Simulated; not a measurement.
Reaction: SiH3 (SMILES [SiH3], doublet) → SiH3+ (parent SMILES [SiH3], singlet) + e-
Each species at its own B3LYP-D3(BJ)/def2-TZVP minimum.

Property: adiabatic ionisation energy (0 K, harmonic B3LYP-D3(BJ) zero-point energies), in eV. Radicals and triplets start from unrestricted determinants; spin-orbit coupling is neglected. CBS(X,Y): correlation extrapolated as X^-3, Hartree-Fock from the larger set (Q,5: extrapolated as (X+1)exp(-9√X)). A bracket is a step between two methods taken in the basis named. The functionals are non-relativistic, so their misses hold any scalar relativity. Double hybrids freeze cores in their MP2 part. '+ core + X2C': CCSD(T) terms for core correlation (cc-pwCVTZ, 1s frozen past Ne) and scalar relativity (cc-pVTZ-DK). Full CI freezes restricted core orbitals, also for open shells; the composite that ends in it estimates full CI at the basis-set limit.

Measured: 8.14 eV (CCCBDB table in ASE).

Problem. What does PBE/def2-TZVPD give here, and how do the other levels compare?

Solution. PBE gives 8.23 eV, 0.09 eV above it. Errors of the others: r2SCAN/def2-TZVPD 0.21; B3LYP/def2-TZVPD 0.04; PBE0/def2-TZVPD 0.09; B2PLYP/def2-TZVPD -0.10; CCSD(T)/CBS(cc-pV(Q+d)Z,cc-pV(5+d)Z) + core + X2C -0.02; CCSD(T)/CBS(cc-pV(Q+d)Z,cc-pV(5+d)Z) + [CCSDT(Q) - CCSD(T)]/cc-pV(Q+d)Z + [FCI - CCSDT(Q)]/cc-pV(D+d)Z + core + X2C -0.01 eV. Nearer than PBE: B3LYP/def2-TZVPD, CCSD(T)/CBS(cc-pV(Q+d)Z,cc-pV(5+d)Z) + core + X2C, CCSD(T)/CBS(cc-pV(Q+d)Z,cc-pV(5+d)Z) + [CCSDT(Q) - CCSD(T)]/cc-pV(Q+d)Z + [FCI - CCSDT(Q)]/cc-pV(D+d)Z + core + X2C.
